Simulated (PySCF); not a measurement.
Consider `NC/C=C/F` (C3H6FN). Atom numbers as in the mapped SMILES `[NH2:1][CH2:2]/[CH:3]=[CH:4]/[F:5]`.

Level of theory: M06-2X/ma-def2-TZVP single points in PySCF, grid level 3; every species was optimised with GFN2-xTB. The prefix ma- adds one diffuse s and one diffuse p function on all atoms but H. Zero-point and thermal terms (298.15 K, 1 bar) come from unscaled GFN2-xTB harmonic frequencies, with soft modes damped to free rotors in the entropy.

Q: What are the vertical and the adiabatic ionisation energy for forming the radical cation?

A: 9.57 eV vertical and 9.06 eV adiabatic, the latter with zero-point energy.

Q: Where does the unpaired spin of the relaxed radical cation sit?

A: N1 (amine nitrogen) 0.55, C4 (alkene carbon) 0.20, H (on C2) 0.11, H (on C2) 0.10 (intrinsic atomic orbital populations).

Q: What oxidation potential follows in THF (IEF-PCM), on the absolute scale?

A: In the gas phase ΔG of oxidation is 9.031 eV, and solvation is -19.2 kJ/mol for the parent and -247.9 kJ/mol for the product, so the absolute potential is 6.66 V. The solvent is electrostatics only, on gas-phase structures; the absolute scale refers to an electron at rest in vacuum.

Q: How far is −ε(HOMO) from the vertical value by ΔSCF?

A: −ε(HOMO) = 8.39 eV, which is 1.19 eV below the ΔSCF value.

Differences come from unrounded values, so a last digit can differ from that of the printed terms.

Time and hardware: the PySCF run behind this (11 atoms in its input) took 13 min of wall time on one thread of Arm Neoverse N1, with a peak memory of 0.66 GiB. The host was shared, so the time is rough.
